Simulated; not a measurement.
Reaction: CS (methanidylidynesulfanium, SMILES [C-]#[S+]) → CS+ (parent SMILES [C-]#[S+], doublet) + e-
Each species at its own B3LYP-D3(BJ)/def2-TZVP minimum.

Total energies in hartree. Open shells are spin-unrestricted; no spin-orbit coupling. Cores are frozen in correlated methods. No relativity. The T1 diagnostic of CS ([C-]#[S+], singlet) reaches 0.024 in the runs below, and that of CS+ 0.10. The UHF reference of CS+ (parent SMILES [C-]#[S+], doublet) is spin-contaminated (<S^2> up to 0.71 over the pure value in the sets run).

| species | HF/cc-pV(T+d)Z | CCSD(T)/cc-pV(T+d)Z | HF/cc-pV(Q+d)Z | CCSD(T)/cc-pV(Q+d)Z | CCSDT(Q)/cc-pV(Q+d)Z |
|---|---|---|---|---|---|
| 1: CS (methanidylidynesulfanium, SMILES [C-]#[S+]) | -435.35520 | -435.69550 | -435.36101 | -435.72152 | -435.72387 |
| 2: CS+ (parent SMILES [C-]#[S+], doublet) | -434.99266 | -435.28157 | -434.99891 | -435.30440 | -435.31000 |

Task: Work out the adiabatic ionisation energy (0 K, harmonic B3LYP-D3(BJ) zero-point energies) in eV: take Hartree-Fock from cc-pV(Q+d)Z, extrapolate the CCSD(T) correlation energy as X^-3 (X = 3, 4), and add CCSDT(Q) - CCSD(T) in cc-pV(Q+d)Z. The further terms named in the bracket sum to +0.00024 hartree. 1 hartree = 27.211 eV.

Result: 
Species 1: correlation (64·(-0.36051) - 27·(-0.34030))/37 = -0.37526; step -0.00235; E1 = -435.36101 + (-0.37526) + (-0.00235) = -435.73862
Species 2: correlation (64·(-0.30549) - 27·(-0.28891))/37 = -0.31759; step -0.00560; E2 = -434.99891 + (-0.31759) + (-0.00560) = -435.32210
-1·E1 +1·E2 +0.00024 = 0.41676 hartree = 11.34 eV. Measured: 11.33 eV (CCCBDB table in ASE). The composite differs from it by +0.01 eV; core, relativistic and spin-orbit terms are not in it.
